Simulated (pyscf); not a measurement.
H₃C–GaH₂ (SMILES [CH3][GaH2]) + HF (SMILES F) -> H₃C–GaH–F (SMILES [CH3][GaH][F]) + H₂ (SMILES [H][H]), a four-centre exchange (singlet surface; Ga–H, F–H broken, F–Ga, H–H formed). Structures and frequencies: ωB97X-D3(BJ)/def2-SVP in PySCF. Energies in eV from the separated reactants.

Small-basis levels: PySCF, no dispersion term, spherical d functions. AM1 to PM7: differences of heats of formation from MOPAC, which are fitted to 298 K values and so differ in kind from electronic energies by zero-point and thermal terms. Cost: rough CPU time at the saddle relative to B3LYP/6-31G*+LANL2DZ, from one job on a shared machine.

```
level                   barrier  reaction energy        cost
----------------------  -------  ---------------  ----------
HF/STO-3G                     …            -0.73         0.1
MP2/6-31G*+LANL2DZ        -0.08            -1.75         0.2
BP86/6-31G*+LANL2DZ           …            -1.58           2
PBE/6-31G*+LANL2DZ        -0.53            -1.60           2
B3LYP/STO-3G              -0.67            -1.75           2
B3LYP/LANL2DZ             -0.15            -1.54           1
B3LYP/6-31G*+LANL2DZ      -0.28            -1.62           1
M06-2X/6-31G*+LANL2DZ     -0.18            -1.49           2
PBE/def2-SVP              -0.48            -1.16           3
B3LYP/def2-SVP            -0.22            -1.15           2
AM1                        1.02            +0.63           –
PM3                       -0.22            -1.90           –
ωB97M-D3(BJ)/def2-TZVP        …            -0.95           –
```

Question: What belongs in the gaps?

Answer: 
- HF/STO-3G, barrier: 0.85
- BP86/6-31G*+LANL2DZ, barrier: -0.44
- ωB97M-D3(BJ)/def2-TZVP, barrier: 0.08

Against the last row the barrier runs from -0.76 (B3LYP/STO-3G) to +0.94 eV (AM1). At MP2/6-31G*+LANL2DZ, BP86/6-31G*+LANL2DZ, PBE/6-31G*+LANL2DZ, B3LYP/STO-3G, B3LYP/LANL2DZ, B3LYP/6-31G*+LANL2DZ, M06-2X/6-31G*+LANL2DZ, PBE/def2-SVP, B3LYP/def2-SVP, PM3 this geometry lies under the separated reactants. That alone doesn't rule out a barrier, since a saddle reached from a bound adduct can lie there. Each entry is a single point on another level's saddle. ωB97M-D3(BJ)/def2-TZVP has limits of its own. On the reactant side the descent ends in an adduct with a F–Ga contact, 0.31 eV under the separated species and 0.35 eV under the saddle at ωB97X-D3(BJ)/def2-TZVP. What is counted as formed (F–Ga) is already present as a longer contact in the reactant adduct; forming that adduct is a step of its own. At the saddle there is also a short Ga–H contact that neither side keeps. One saddle was located; it need not be the lowest between these sides. In the def2 sets elements up to Kr have no core potential.
